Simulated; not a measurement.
The first iterations of a band of C₂H₅O (8 atoms, charge 0, multiplicity 2).

Theory: UKS B3LYP-D4/def2-SVP.

```
movable images  : 7
climbing image  : yes
spring          : 5.0 eV/Å²
optimiser       : quadratic models (default)
start path      : through a guess of the saddle point
force threshold : 0.03 eV/Å
iteration limit : 60
end points      : relaxed
```

Initial state:

```xyz
8
Properties=species:S:1:pos:R:3
C -0.452 0.597 -0.266
C 0.402 -0.562 0.243
O 1.687 -0.265 0.563
H -1.476 0.264 -0.499
H -0.010 1.028 -1.178
H -0.509 1.393 0.492
H 0.422 -1.406 -0.491
H -0.063 -1.049 1.137
```

Final state:

```xyz
8
Properties=species:S:1:pos:R:3
C -0.711 0.310 -0.650
C 0.211 -0.472 0.215
O 1.304 0.285 0.698
H -1.753 0.008 -0.785
H -0.296 1.076 -1.313
H 0.940 1.057 1.153
H 0.664 -1.310 -0.357
H -0.359 -0.955 1.038
```

| iteration | highest image above the first end (eV) | largest band force component (eV/Å) |
| --- | --- | --- |
| 1 | 5.403 | 9.618 |
| 2 | 4.386 | 4.936 |
| 3 | 3.429 | 4.551 |
| 4 | 1.801 | 3.522 |

Task: Does the band converge within its limit, and where does its top end?

Result: The run converged. It ended after 12 iterations with the highest image 1.435 eV above the first end. A vibrational analysis at the climbing image gives one clearly imaginary mode, 2008i cm⁻¹: a first-order saddle point.

The run took 110 s on 2 threads of Intel(R) Xeon(R) Platinum 8488C (Sapphire Rapids), with other jobs on the host, peak memory 0.18 GiB.
